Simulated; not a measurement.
A nudged elastic band was laid between two geometries of CH5Si2 (8 atoms, charge -1, multiplicity 1).

Level of theory: RKS B3LYP-D4/def2-SVP.

```
movable images  : 7
climbing image  : yes
spring          : 5.0 eV/Å²
optimiser       : quadratic models (default)
start path      : through a guess of the saddle point
force threshold : 0.03 eV/Å
iteration limit : 60
end points      : relaxed
```

Image 0:

```xyz
8
Properties=species:S:1:pos:R:3
Si -1.570 1.235 -0.686
C -0.220 0.061 -0.655
Si 0.649 -0.395 0.877
H -1.868 1.206 -2.229
H 0.140 -0.437 -1.570
H 0.107 0.323 2.084
H 2.147 -0.126 0.914
H 0.615 -1.867 1.264
```

Image 8:

```xyz
8
Properties=species:S:1:pos:R:3
Si -0.339 1.456 -1.493
C -0.523 0.009 -0.456
Si 0.645 -0.396 0.879
H -1.603 1.249 -2.405
H -1.357 -0.701 -0.585
H 0.063 -0.493 2.283
H 1.756 0.612 1.002
H 1.358 -1.737 0.774
```

Question: What changes between the two ends?

Answer: No bond is made or broken. The dihedral Si1–C2–Si3–H7 goes from -121 to 0°. The two ends are copies of one structure, up to a mirror image or an exchange of like atoms.

Question: What energy profile does the band end with?

Answer: It converged. The highest image is number 4 of 0 to 8, 0.091 eV above the ends, which have the same energy within 2 meV. A vibrational analysis at the climbing image gives one clearly imaginary mode, 167i cm⁻¹: a first-order saddle point. Limits of this set-up: an anion without diffuse functions, the dipole of an ion depends on the origin.

```csv
image,path coordinate (Å),energy (eV),dihedral Si1–C2–Si3–H7 (°)
0,0.00,0.000,-121
1,0.37,0.013,-105
2,0.75,0.044,-90
3,1.12,0.077,-75
4,1.50,0.091,-61
5,1.87,0.077,-46
6,2.25,0.045,-31
7,2.63,0.013,-15
8,3.00,0.000,0
```

Question: What is the geometry of the highest image?

Answer: 
```xyz
8
Properties=species:S:1:pos:R:3
Si -1.024 1.605 -0.986
C -0.366 -0.009 -0.588
Si 0.649 -0.369 0.888
H -1.765 1.236 -2.319
H -0.544 -0.887 -1.228
H 0.019 -0.117 2.243
H 1.969 0.367 1.019
H 1.063 -1.827 0.970
```

Question: What are the harmonic wavenumbers there?

Answer: 167i, 185, 308, 587, 658, 661, 723, 860, 916, 950, 972, 1000, 1085, 1803, 2046, 2065, 2093, 3075 cm⁻¹.

The band took 11 iterations and roughly 100 core-seconds.

Run time: 97 s on 1 thread of Intel(R) Xeon(R) 6975P-C (Granite Rapids) (shared host), peak memory 0.15 GiB.
